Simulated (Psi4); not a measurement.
# P3H3 (cyclo-(PH)3): a chain of runs

We compute a structure relaxation (B97-3c/def2-mTZVP), then the harmonic vibrations of P3H3 (cyclo-(PH)3). 

The calculation is run with Psi4 1.11.

**1. The molecule**

P3H3: 6 atoms, total charge 0, spin state singlet. The shape is that of a GFN2-xTB optimisation. The run starts from this shape.

Bond lengths: P1–P2 2.199 Å, P1–P3 2.168 Å, P2–P3 2.168 Å, P1–H4 1.401 Å, P2–H5 1.401 Å, P3–H6 1.401 Å. Angles: P1–P2–P3 59.5°, P2–P1–P3 59.5°, P1–P3–P2 60.9°, P1–P2–H5 97.4°, P3–P2–H5 94.1°, P2–P1–H4 97.4°, P3–P1–H4 94.1°, P1–P3–H6 93.9°, P2–P3–H6 93.9°.

**2. A structure relaxation at B97-3c/def2-mTZVP (density fitting) (run 1)**

h3p3.xyz reads:

```xyz
6
H3P3
P      1.079820    -0.436260     0.558450
P     -0.155940     1.281560    -0.039180
P     -0.438170    -0.654020    -0.974030
H      0.251790    -0.903660     1.587250
H     -1.185550     1.094390     0.892150
H      0.448060    -0.382020    -2.024650
```

h3p3.py reads:

```python
import psi4

psi4.set_memory(1600000000)
psi4.set_num_threads(1)
psi4.set_output_file('run.log', False)

with open('h3p3.xyz') as f:
    atoms = ''.join(f.readlines()[2:])
geom = psi4.geometry('0 1\n' + atoms + '')

options = {'geom_maxiter': 60}
psi4.set_options(options)

e = psi4.optimize("b97-3c", molecule=geom)
print(f'b97-3c energy: {e:.10f} Eh')
print(geom.to_string(dtype='xyz', units='Angstrom'))
```

Command:

```sh
python h3p3.py
```

run.log:

```text
[...]
  Running in c1 symmetry.
[...]
  Nuclear repulsion =  199.171741553215043
[...]
  Multiplicity = 1
[...]
  Nalpha       = 24
  Nbeta        = 24
[...]
    Number of basis functions: 75
[...]
    Final optimized geometry and variables:
    Molecular point group: c1
    Full point group: C1
    Geometry (in Angstrom), charge = 0, multiplicity = 1:
    P            0.947693901062    -0.501691562931     0.717160526061
    P           -0.310544026555     1.247351627119     0.108708159213
    P           -0.605629768457    -0.732866121455    -0.854280058386
    H            0.105609144779    -0.993871314699     1.753116955034
    H           -1.369293854640     1.056404003263     1.039912919411
    H            0.294968681039    -0.455732425190    -1.919855384163
```

The script printed:

```text
Optimizer: Optimization complete!
b97-3c energy: -1025.6799744211 Eh
6
0 1 H3P3
P                     0.947693901062    -0.501691562931     0.717160526061
P                    -0.310544026555     1.247351627119     0.108708159213
P                    -0.605629768457    -0.732866121455    -0.854280058386
H                     0.105609144779    -0.993871314699     1.753116955034
H                    -1.369293854640     1.056404003263     1.039912919411
H                     0.294968681039    -0.455732425190    -1.919855384163
```

It took 48 s on 1 thread of Intel Xeon Platinum 8259CL at 2.50GHz (Skylake/Cascade Lake), shared host; peak memory 0.52 GiB.

Step by step:

| step | energy from the first frame kept (eV) | largest force (eV/Å) |
| --- | --- | --- |
| 0 | 0.0000 | 1.0686 |
| 1 | -0.0472 | 0.4449 |
| 2 | -0.0539 | 0.1154 |
| 3 | -0.0545 | 0.0263 |
| 4 | -0.0545 | 0.0045 |

After the run. Bond lengths: P1–P2 2.239 Å, P1–P3 2.222 Å, P2–P3 2.222 Å, P1–H4 1.423 Å, P2–H5 1.423 Å, P3–H6 1.422 Å. Angles: P1–P2–P3 59.7°, P2–P1–P3 59.7°, P1–P3–P2 60.5°, P1–P2–H5 97.8°, P3–P2–H5 93.7°, P2–P1–H4 97.8°, P3–P1–H4 93.7°, P1–P3–H6 93.8°, P2–P3–H6 93.8°.

**3. The harmonic vibrations at B97-3c/def2-mTZVP (density fitting) (run 2)**

job.inp reads:

```
memory 1600 mb

molecule molecule1 {
  P
  P 1 r2
  P 1 r3 2 a3
  H 1 r4 3 a4 2 d4
  H 2 r5 3 a5 1 d5
  H 3 r6 1 a6 4 d6

  r2 = 2.238868
  r3 = 2.221639
  a3 = 59.74316
  r4 = 1.422867
  a4 = 93.73892
  d4 = 96.83881
  r5 = 1.422868
  a5 = 93.74008
  d5 = -96.83719
  r6 = 1.422438
  a6 = 93.83756
  d6 = -170.91666
  symmetry c1
}

set globals {
  t                          600.0
  rotational_symmetry_number 1
}

frequencies("b97-3c")
print_variables()
```

Command:

```sh
psi4 -i job.inp -o job.out -n 1
```

job.out:

```text
[...]
  Running in c1 symmetry.
[...]
  Nuclear repulsion =  194.929037237357562
[...]
  Multiplicity = 1
[...]
  Nalpha       = 24
  Nbeta        = 24
[...]
    Number of basis functions: 75
[...]
   @DF-RKS iter   1: -1025.55816087667517   -5.27683e-02   6.69170e-03 ADIIS/DIIS
[...]
   @DF-RKS iter  11: -1025.67997416599360   -1.36424e-12   2.82923e-09 DIIS
[...]
    Orbital Energies [Eh]
    ---------------------
    Doubly Occupied:
       1A    -76.308526     2A    -76.308513     3A    -76.308343
       4A     -6.367542     5A     -6.367507     6A     -6.367472
       7A     -4.591159     8A     -4.590955     9A     -4.590735
      10A     -4.588835    11A     -4.588809    12A     -4.588694
      13A     -4.586598    14A     -4.586442    15A     -4.586385
      16A     -0.685479    17A     -0.521588    18A     -0.520341
      19A     -0.376467    20A     -0.343894    21A     -0.298364
      22A     -0.255075    23A     -0.245462    24A     -0.236704
[...]
  @DF-RKS Final Energy: -1025.67997416599360
   => Energetics <=
    Nuclear Repulsion Energy =            194.9252797206135313
    One-Electron Energy =               -1806.5589984476941936
    Two-Electron Energy =                 656.6313994645189496
    DFT Exchange-Correlation Energy =     -70.6460220923456603
    Empirical Dispersion Energy =          -0.0316328110864396
    VV10 Nonlocal Energy =                  0.0000000000000000
    Total Energy =                      -1025.6799741659935989
[...]
 Multipole Moments:
 ------------------------------------------------------------------------------------
     Multipole            Electronic (a.u.)      Nuclear  (a.u.)        Total (a.u.)
 ------------------------------------------------------------------------------------
 L = 1.  Multiply by 2.5417464519 to convert [e a0] to [Debye]
 Dipole X            :          1.0303097           -1.3129237           -0.2826141
 Dipole Y            :         -0.0794468            0.1126965            0.0332497
 Dipole Z            :         -0.0002829           -0.0000586           -0.0003415
 Magnitude           :                                                    0.2845635
[...]
  -Total Gradient:
     Atom            X                  Y                   Z
    ------   -----------------  -----------------  -----------------
       1        0.000065708037     0.000000473917     0.000053697573
       2       -0.000055339846     0.000015530343    -0.000133873241
       3        0.000057624366    -0.000018071392     0.000059820640
       4        0.000003859675     0.000031459864    -0.000006566602
       5       -0.000074382832    -0.000016226275     0.000103676140
       6       -0.000004916962     0.000014441641    -0.000075045833
[...]
  ==> Harmonic Vibrational Analysis <==
[...]
  Freq [cm^-1]                 362.6880            380.7104            502.4622
[...]
  IR activ [km/mol]             1.0948              1.3734              0.2198
[...]
  Freq [cm^-1]                 569.3033            609.1747            760.7342
[...]
  IR activ [km/mol]             0.4325              0.3154             21.2692
[...]
  Freq [cm^-1]                 785.9611            884.5947            903.9796
[...]
  IR activ [km/mol]            15.3988              3.7614              0.1802
[...]
  Freq [cm^-1]                2312.4739           2320.9626           2336.5515
[...]
  IR activ [km/mol]             8.5569              1.1741             188.3449
[...]
  Total E_0, Enthalpy at 0 [K]                                                        -1025.65097427 [Eh]
[...]
  Total H, Enthalpy at  600.00 [K]                                                    -1025.63580010 [Eh]
[...]
  Total G, Gibbs energy at  600.00 [K]                                                -1025.71580758 [Eh]
[...]
```

On the terminal:

```text
Warning: used thermodynamics relations inappropriate for low-frequency modes: ['362.6880' '380.7104' '502.4622' '569.3033' '609.1747']
```

It took 4.3 min on 1 thread of Intel Xeon Platinum 8259CL at 2.50GHz (Skylake/Cascade Lake), shared host; peak memory 0.5 GiB.

**4. Summary of results**

| quantity | value |
| --- | --- |
| run 1, B97-3c/def2-mTZVP: total energy at the end | -1025.67997 Eh |
| run 1, B97-3c/def2-mTZVP: dipole moment | 0.72 D |
| run 1, B97-3c/def2-mTZVP: HOMO energy | -6.44 eV |
| run 1, B97-3c/def2-mTZVP: LUMO energy | -1.63 eV |
| run 1, B97-3c/def2-mTZVP: HOMO–LUMO gap | 4.81 eV |
| run 2, B97-3c/def2-mTZVP: lowest harmonic wavenumber | 363 cm⁻¹ |
| run 2, B97-3c/def2-mTZVP: highest harmonic wavenumber | 2337 cm⁻¹ |
| run 2, B97-3c/def2-mTZVP: zero-point energy | 76.1 kJ/mol |
| run 2, B97-3c/def2-mTZVP: ideal-gas entropy at 600 K (symmetry number 1 as used) | 83.7 cal/(mol K) |

In words: The optimisation (run 1, B97-3c/def2-mTZVP) took 5 steps and changed the energy by -0.054 eV. All 12 modes (run 2, B97-3c/def2-mTZVP) are real, so the shape is a minimum at this level.
